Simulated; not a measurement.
Input file:

```yaml
crystal:
  periodic: [false, false, false]
  atoms:
    - {symbol: B, position_ang: [0.000000, 0.000000, 2.222488]}
    - {symbol: C, position_ang: [0.000000, 0.000000, -0.166261]}
    - {symbol: H, position_ang: [0.000000, 0.000000, -2.056227]}
basis:
  gaussian: {orbitals: 6-31G, point_charges: [{charge: -1.00, position_ang: [2.557, -0.420, 0.678]}]}
magnetization: {spin_polarized: false, initial_magnetization: 3}
correlation: {method: fic_nevpt4_sd, electrons: all, active_space: {window: {electrons: 4, orbitals: 6}, states: [{multiplicity: 3, weights: [1, 1]}]}}
```

```sh
$ dft run in.yaml --threads 1 --pin off --events-out ev --progress --plain --max-ram 2393MiB
```

One thing in this input was set wrong on purpose, beside settings that are merely unusual. What is the gravest fault, and what does the program do?

Multiplicity of wrong parity. How the run ends: refused.
```
Error: a molecule whose nuclei and cores have a total charge of 12 cannot have a net charge of 0 together with 3 unpaired electrons
```

Time and hardware: the run behind this (3 atoms in its input) lasted 0.03 s of wall time on one thread of Arm Neoverse V2. The host was shared, so the time is rough. The program was a development build.
